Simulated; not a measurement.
We consider PdS (P4₂/m, No. 84), described by r²SCAN (plane waves, PAW).

Settings: plane-wave cutoff 560 eV, 10×10×8 k mesh (along the axes of the cell as run), Fermi–Dirac smearing 0.05 eV, scalar-relativistic PAW data made under PBE.

The cell is scaled about its equilibrium volume:

Shape and atoms are relaxed at each volume.

| V (Å³/atom) | P (GPa) | direct gap at Γ (eV) | smallest gap on the k mesh (eV) | c (Å) |
|---|---|---|---|---|
| 16.687 | 5.64 | 0.340 | 0.194 | 6.557 |
| 17.035 | 2.65 | 0.317 | 0.180 | 6.597 |
| 17.382 | 0.01 | 0.295 | 0.166 | 6.636 |
| 17.730 | -2.33 | 0.273 | 0.152 | 6.674 |
| 18.078 | -4.39 | 0.244 | 0.140 | 6.714 |

The fundamental gap (0.17 eV at the equilibrium volume, on the SCF mesh) lies elsewhere than Γ–Γ.

Note: the bulk modulus comes from volumes at which shape and atoms were relaxed.

Spin–orbit coupling is not included.
